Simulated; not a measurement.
HF, closed-shell singlet (the spin of the measured ground state), most abundant isotopes (1.0078 and 18.9984 u). Constants from fifth-degree fits in 1/R to seven points on the lowest solution found; no spin–orbit coupling, no relativity up to Kr; ω_e x_e and α_e move by some per cent with the fit.

Frozen-core correlation.

Run with Gaussian orbitals.

Total energies (hartree; each atom in its lowest state at that level) and vibrational constants (cm⁻¹):

```csv
level,E(HF) at r_e,E(H),E(F),ω_e,ω_e x_e
PBE/def2-TZVPP,-100.393505,-0.499616,-99.669123,3977,87
B3LYP/def2-TZVPP,-100.492729,-0.502154,-99.770147,4085,86
wB97M-V/def2-TZVPP,-100.460723,-0.494111,-99.745271,4114,85
CCSD(T)/def2-QZVPP,-100.374821,-0.499983,-99.651180,4162,91
```

Problem. Work out D_e and D₀ in eV.

Solution. 
D_e = E(H) + E(F) − E(molecule), times 27.2114 eV; D₀ = D_e − (ω_e/2 − ω_e x_e/4)/8065.54.
- PBE/def2-TZVPP: D_e = 6.116, zero point 0.244, D₀ = 5.872 eV, 0.00 eV from the measured value
- B3LYP/def2-TZVPP: D_e = 5.998, zero point 0.251, D₀ = 5.748 eV, -0.12 eV from the measured value
- wB97M-V/def2-TZVPP: D_e = 6.023, zero point 0.252, D₀ = 5.771 eV, -0.10 eV from the measured value
- CCSD(T)/def2-QZVPP: D_e = 6.086, zero point 0.255, D₀ = 5.831 eV, -0.04 eV from the measured value
Measured D₀ = 5.872 eV [from 0 K enthalpies of formation in NIST CCCBDB]; it holds the spin–orbit terms that these runs lack.
